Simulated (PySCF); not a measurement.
# C2H5O− (ethanolate) at 6 levels

We compute a comparison of 6 runs (PBE/def2-SVPD, SVWN5/def2-SVPD, TPSS/def2-SVPD, revPBE/def2-SVPD, wB97X/def2-SVPD, CCSD(T)/def2-SVPD) of C2H5O− (ethanolate). 

The results are computed with PySCF 2.14.0.

2 further runs of the same task are left out: 2 set aside as unsound or not needed. Runs told in other sessions of the task aren't counted.

## Step 1: The system as given

C2H5O− has 8 atoms, charge -1, and is taken as a singlet. As SMILES, `CC[O-]`. The C1–C2 distance was set to 2.842 Å, away from the relaxed value. At this shape a bond of the SMILES string is far longer than usual.

Bond lengths: C2–O3 1.295 Å, C1–H4 1.094 Å, C1–H5 1.090 Å, C1–H6 1.090 Å, C2–H7 1.162 Å, C2–H8 1.162 Å. Angles: O3–C2–H7 114.7°, O3–C2–H8 114.7°, H7–C2–H8 102.5°, H4–C1–H5 109.1°, H4–C1–H6 109.1°, H5–C1–H6 108.3°.

## Step 2: The energy at PBE/def2-SVPD (run 1)

input.py

```python
from pyscf import gto, dft

system = gto.M(
    atom=[
    ('C', (-1.185414, 1.526109, -0.688441)),
    ('C', (0.477670, -0.570660, 0.267650)),
    ('O', (1.695330, -0.242880, 0.563060)),
    ('H', (-2.193834, 1.162829, -0.907071)),
    ('H', (-0.754694, 1.948319, -1.595851)),
    ('H', (-1.245604, 2.314679, 0.061159)),
    ('H', (0.380600, -1.390740, -0.549500)),
    ('H', (-0.130580, -1.020160, 1.149300)),
],
    basis='def2-svpd',
    charge=-1,
    max_memory=1860,
    verbose=3,
)

myscf = dft.RKS(system)
myscf.xc = 'pbe'
myscf.conv_tol = 1e-10
myscf.grids.level = 5
myscf.kernel()
if not myscf.converged:
    myscf = myscf.newton().run(myscf.mo_coeff, myscf.mo_occ)

energy = myscf.e_tot
print('E = %.10f Eh' % energy)
```

On the command line:

```sh
OMP_NUM_THREADS=1 python input.py
```

The program printed:

```text
<dir> SyntaxWarning: invalid escape sequence '\W'
  S = {(paw_set(r)[0], bool(re.search(r"spin_orbit\W+true|paw_fr", str((r.get("files") or {}).get("input") or "")) or re.search("(?i)spin.orbit\W+(value\W+)?(true|yes)|value\W+spin-orbit", json.dumps(r.get("inputs"), default=str)))) for r in records}
converged SCF energy = -154.057324583703
E = -154.0573245837 Eh
```

It took 22 s on 1 thread of Arm Neoverse V1, shared host; peak memory 0.52 GiB.

## Step 3: A single-point energy at SVWN5/def2-SVPD (run 2)

start.xyz

```xyz
8
C2H5O
C     -1.185414     1.526109    -0.688441
C      0.477670    -0.570660     0.267650
O      1.695330    -0.242880     0.563060
H     -2.193834     1.162829    -0.907071
H     -0.754694     1.948319    -1.595851
H     -1.245604     2.314679     0.061159
H      0.380600    -1.390740    -0.549500
H     -0.130580    -1.020160     1.149300
```

calc.py

```python
from pyscf import gto, dft

mol = gto.M(
    atom='start.xyz',
    charge=-1,
    basis='def2-svpd',
    spin=0,
    max_memory=1860,
    verbose=4,
)

mf = dft.RKS(mol)
mf.xc = 'svwn'
mf.grids.level = 5
mf.conv_tol = 1e-10
mf.kernel()
if not mf.converged:
    mf = mf.newton().run(mf.mo_coeff, mf.mo_occ)

energy = mf.e_tot
print('Final energy', energy)
```

On the command line:

```sh
OMP_NUM_THREADS=1 python calc.py
```

The program printed:

```text
<dir> SyntaxWarning: invalid escape sequence '\W'
  S = {(paw_set(r)[0], bool(re.search(r"spin_orbit\W+true|paw_fr", str((r.get("files") or {}).get("input") or "")) or re.search("(?i)spin.orbit\W+(value\W+)?(true|yes)|value\W+spin-orbit", json.dumps(r.get("inputs"), default=str)))) for r in records}

PySCF version 2.14.0

[... 84 lines left out ...]
converged SCF energy = -152.946911082836
Final energy -152.94691108283558
```

It took 15 s on 1 thread of Arm Neoverse V1, shared host; peak memory 0.35 GiB.

Runs 3 to 4 aren't shown in full; the table further down has their settings and results.

## Step 4: A single-point energy at wB97X/def2-SVPD (run 5)

calc.py

```python
from pyscf import gto, dft

molecule = gto.M(
    atom=[
    ('C', (-1.185414, 1.526109, -0.688441)),
    ('C', (0.477670, -0.570660, 0.267650)),
    ('O', (1.695330, -0.242880, 0.563060)),
    ('H', (-2.193834, 1.162829, -0.907071)),
    ('H', (-0.754694, 1.948319, -1.595851)),
    ('H', (-1.245604, 2.314679, 0.061159)),
    ('H', (0.380600, -1.390740, -0.549500)),
    ('H', (-0.130580, -1.020160, 1.149300)),
],
    charge=-1,
    basis='def2-svpd',
    spin=0,
    max_memory=1860,
    verbose=3,
)

mf = dft.RKS(molecule)
mf.xc = 'wb97x'
mf.conv_tol = 1e-10
mf.grids.level = 5
mf.kernel()
if not mf.converged:
    mf = mf.newton().run(mf.mo_coeff, mf.mo_occ)

e_final = mf.e_tot
print('Final energy', e_final)
```

On the command line:

```sh
OMP_NUM_THREADS=1 python calc.py
```

The program printed:

```text
<dir> SyntaxWarning: invalid escape sequence '\W'
  S = {(paw_set(r)[0], bool(re.search(r"spin_orbit\W+true|paw_fr", str((r.get("files") or {}).get("input") or "")) or re.search("(?i)spin.orbit\W+(value\W+)?(true|yes)|value\W+spin-orbit", json.dumps(r.get("inputs"), default=str)))) for r in records}
converged SCF energy = -154.178586329905
Final energy -154.17858632990476
```

Run time: 29 s. Hardware: 1 thread of Arm Neoverse V1, shared host; peak memory 0.52 GiB.

## Step 5: The energy at CCSD(T)/def2-SVPD (run 6)

run.py

```python
from pyscf import gto, cc

molecule = gto.Mole()
molecule.atom = '''
C     -1.185414     1.526109    -0.688441
C      0.477670    -0.570660     0.267650
O      1.695330    -0.242880     0.563060
H     -2.193834     1.162829    -0.907071
H     -0.754694     1.948319    -1.595851
H     -1.245604     2.314679     0.061159
H      0.380600    -1.390740    -0.549500
H     -0.130580    -1.020160     1.149300
'''
molecule.max_memory = 1860
molecule.charge = -1
molecule.basis = 'def2-svpd'
molecule.verbose = 3
molecule.build()

calc0 = molecule.RHF()
calc0.conv_tol = 1e-10
calc0.kernel()
if not calc0.converged:
    calc0 = calc0.newton().run(calc0.mo_coeff, calc0.mo_occ)

mycc = cc.CCSD(calc0, frozen=3)
mycc.kernel()
e_t = mycc.ccsd_t()
e_tot = mycc.e_tot + e_t
print('E = %.10f Eh' % e_tot)
```

On the command line:

```sh
OMP_NUM_THREADS=1 python run.py
```

The program printed:

```text
<dir> SyntaxWarning: invalid escape sequence '\W'
  S = {(paw_set(r)[0], bool(re.search(r"spin_orbit\W+true|paw_fr", str((r.get("files") or {}).get("input") or "")) or re.search("(?i)spin.orbit\W+(value\W+)?(true|yes)|value\W+spin-orbit", json.dumps(r.get("inputs"), default=str)))) for r in records}
converged SCF energy = -153.236217195593
E(CCSD) = -153.801610182927  E_corr = -0.5653929873341937
CCSD(T) correction = -0.0259951344839101
E = -153.8276053174 Eh
```

It took 63 s on 1 thread of Arm Neoverse V1, shared host; peak memory 0.74 GiB.

## Step 6: The series

| run | level | integration grid | frozen core orbitals | energy (Eh) | HOMO energy (eV) | LUMO energy (eV) | HOMO–LUMO gap (eV) | wall time |
| --- | --- | --- | --- | --- | --- | --- | --- | --- |
| 1 | PBE/def2-SVPD | 5 | – | -154.057325 | 1.03 | 3.12 | 2.09 | 22 s |
| 2 | SVWN5/def2-SVPD | 5 | – | -152.946911 | 0.85 | 2.96 | 2.11 | 15 s |
| 3 | TPSS/def2-SVPD | 5 | – | -154.271398 | 1.05 | 3.25 | 2.20 | 48 s |
| 4 | revPBE/def2-SVPD | 5 | – | -154.206800 | 1.10 | 3.19 | 2.08 | 22 s |
| 5 | wB97X/def2-SVPD | 5 | – | -154.178586 | -1.81 | 5.81 | 7.62 | 29 s |
| 6 | CCSD(T)/def2-SVPD | – | 3 | -153.827605 | -1.73 | 6.64 | 8.37 | 63 s |

## Step 7: Results

| quantity | value |
| --- | --- |
| run 6: total energy | -153.82761 Eh |
| run 6: HOMO energy (Hartree–Fock orbitals) | -1.73 eV |
| run 6: LUMO energy (Hartree–Fock orbitals) | 6.64 eV |
| run 6: HOMO–LUMO gap (to an unbound level, set by the basis) | 8.37 eV |
| run 6: correlation energy (3 core orbitals frozen) | -591.4 mEh |
| run 6: (T) correction | -26.00 mEh |
| run 6: T1 diagnostic | 0.025 |

In words: Over runs 1, 2, 3, 4, 5 the HOMO–LUMO gap runs from 2.08 eV (revPBE/def2-SVPD) to 7.62 eV (wB97X/def2-SVPD). The empty levels of an anion lie above zero and hang on the basis. Totals of different functionals can't be ranked against each other. In runs 1, 2, 3, 4 the HOMO lies above zero, from self-interaction, a short basis or an electron that isn't bound. All runs together took 3.3 min, the longest 63 s.
